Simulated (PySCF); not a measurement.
C3H4N2, SMILES c1c[nH]cn1, point group Cs.

Force field and properties: B3LYP/pcSseg-1 (PySCF, grid level 2). Vibrational terms come from second-order perturbation theory with semi-diagonal cubic constants, by steps of ±0.6 along the normal coordinates of each isotopologue. The parent has the commonest isotopes.

Equilibrium geometry in the parent's principal axes a, b, c (Å):

```json
{"atom": "C1", "a": "-0.54", "b": "-1.03", "c": "0.00"}
{"atom": "C2", "a": "0.82", "b": "-0.85", "c": "0.00"}
{"atom": "N3", "a": "1.00", "b": "0.52", "c": "0.00"}
{"atom": "C4", "a": "-0.24", "b": "1.09", "c": "0.00"}
{"atom": "N5", "a": "-1.19", "b": "0.18", "c": "0.00"}
{"atom": "H6", "a": "-1.09", "b": "-1.96", "c": "0.00"}
{"atom": "H7", "a": "1.65", "b": "-1.54", "c": "0.00"}
{"atom": "H8", "a": "1.89", "b": "1.00", "c": "0.00"}
{"atom": "H9", "a": "-0.38", "b": "2.16", "c": "0.00"}
```

Ground-state constants (MHz). Parent: 9676.1, 9332.8, 4748.9. A species with one ²H: 9544.5, 8638.1, 4532.8.

Question: Which position carries the label?

Answer: Moments I = 505379/B are 52.2296, 54.1508, 106.4212 and 52.9495, 58.5057, 111.4950 u Å². With M = 68.0374 u and Δm = 1.0063 u, μ = MΔm/(M + Δm) = 0.9916 u. Kraitchman's equations give |a|, |b|, |c| = 1.657, 1.539, 0.023 Å. That is H7, whose equilibrium values are 1.650, 1.542, 0.000 Å.

Cost: the PySCF run behind this (9 atoms in its input) took 29 min of wall time on one thread of Intel Xeon Platinum 8259CL, with a peak memory of 0.57 GiB. The host was shared with other jobs, which can slow a run.
